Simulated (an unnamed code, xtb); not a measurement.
PBE-D3(BJ) against CCSD(T) for BH3, multiplicity 1. Each level is taken at its own relaxed geometries (xtb for GFN1-xTB; the unnamed code for the rest; where no basis is named, def2-TZVP; correlated levels with the program's default frozen cores; DFT functionals carry a dispersion term only where D3 is named; B3LYP without a tag has the VWN-RPA local term).

The structure compared is the lowest at CCSD(T) among those that both levels reach and that pass the checks made (modes over 15 cm⁻¹, clear bonding, no singlet with degenerate open orbitals and, where defined, T1 under 0.022 for singlets or 0.03 for open shells and <S²> within 0.1 of the pure value). Its geometry at PBE-D3(BJ):

```xyz
4

B      0.0000     0.0000     0.0000
H      1.1995     0.0000     0.0000
H     -0.5998     1.0388     0.0000
H     -0.5998    -1.0388     0.0000
```
Charge 0, spin multiplicity 1.

| quantity | GFN1-xTB | B3LYP/6-31G* | HF/STO-3G | HF | LDA/6-31G* | PBE-D3(BJ) | MP2 | CCSD(T) |
|---|---|---|---|---|---|---|---|---|
| mean B–H bond (Å) | 1.180 | 1.194 | 1.160 | 1.188 | 1.206 | 1.200 | 1.189 | … |
| highest mode (cm⁻¹) | 2626 | 2729 | 3349 | 2757 | 2663 | 2641 | 2754 | … |
| harmonic zero-point energy (kcal/mol) | 15.92 | 16.64 | 20.16 | 17.10 | 16.04 | 16.04 | 16.81 | … |

Estimate the withheld CCSD(T) values from the levels shown.


- mean B–H bond (Å), CCSD(T): 1.193
- highest mode (cm⁻¹), CCSD(T): 2710
- harmonic zero-point energy (kcal/mol), CCSD(T): 16.55

PBE-D3(BJ) − CCSD(T): mean B–H bond (Å) +0.007; highest mode (cm⁻¹) -68; harmonic zero-point energy (kcal/mol) -0.51.

The ab initio and DFT runs are restricted. Only some starts were tried; other isomers or loose complexes may lie lower. Modes are matched by rank, not by symmetry. 

CCSD(T) is a level with limits of its own, so these are differences from it and not errors. Differences are taken before rounding.
Bonds are judged by distance (1.2 times the sum of covalent radii, 1.32 for bridging hydrogen, 1.5 where pieces are held stiffly; atoms across a flat four-ring of two O, N, S or halogen bridges, and doubly bridged s-block atoms, are not joined).
